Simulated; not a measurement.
```yaml
crystal:
  periodic: [false, false, false]
  atoms:
    - {symbol: C, position_ang: [0.728526, 1.227099, -1.681177]}
    - {symbol: C, position_ang: [0.756128, -0.046019, -0.849971]}
    - {symbol: P, position_ang: [-0.887069, -0.461774, -0.115864]}
    - {symbol: C, position_ang: [-0.391464, -1.910890, 0.901986]}
    - {symbol: C, position_ang: [-0.976344, 0.812208, 1.208533]}
    - {symbol: H, position_ang: [1.695951, 1.411184, -2.154690]}
    - {symbol: H, position_ang: [0.494253, 2.100743, -1.068120]}
    - {symbol: H, position_ang: [-0.025213, 1.166185, -2.470047]}
    - {symbol: H, position_ang: [1.507751, 0.024657, -0.054535]}
    - {symbol: H, position_ang: [1.037791, -0.896714, -1.479378]}
    - {symbol: H, position_ang: [-1.227241, -2.214730, 1.535843]}
    - {symbol: H, position_ang: [-0.149905, -2.751184, 0.247471]}
    - {symbol: H, position_ang: [0.473597, -1.696777, 1.537072]}
    - {symbol: H, position_ang: [-0.063020, 0.848904, 1.810683]}
    - {symbol: H, position_ang: [-1.822019, 0.591369, 1.863463]}
    - {symbol: H, position_ang: [-1.151720, 1.795738, 0.768730]}
basis:
  gaussian: {orbitals: cc-pVTZ, final_grid: {core_spheres: 1, valence_spheres: 1, degree: 1}}
hamiltonian: {xc: {name: PBE}}
```

```sh
$ dft run in.yaml --threads 4 --pin off --events-out ev --progress --plain --max-ram 11315MiB
```

Output, abridged:

```
Functional definition: PBE
1581 factors; their error is unknown
mean field evaluation 1: about -13585.6921 eV, gradient 9.9e1 eV
mean field evaluation 2: about -13549.8604 eV, gradient 1.4e2 eV
mean field evaluation 4: about -13607.6625 eV, gradient 1.1e1 eV
mean field evaluation 8: about -13571.1922 eV, gradient 2.8e2 eV
mean field evaluation 16: about -13825.5822 eV, gradient 4.1e1 eV
a density is far from that of the atoms, so the factors are made again for it
2655 factors; integrals over basis functions are off by at most 1.4e-4 eV
mean field evaluation 32: about -13596.0487 eV, gradient 3.8e1 eV
mean field -13858.08001037 eV, -509.2750470369 hartree, gradient 1.6e-5 eV, S^2 0.000000; 0 other end points of the search recorded, 0 dependent functions left out
reference -13858.08015693 eV, -509.2750524229 hartree; 25, 25 occupied and 283, 283 virtual orbitals, 2655 factors
Total energy: -13858.08015693 eV, -509.2750524229 hartree
```

In this input the integration grid is far too coarse. Self-consistency was reached. The result belongs to that input, not to the molecule as meant.
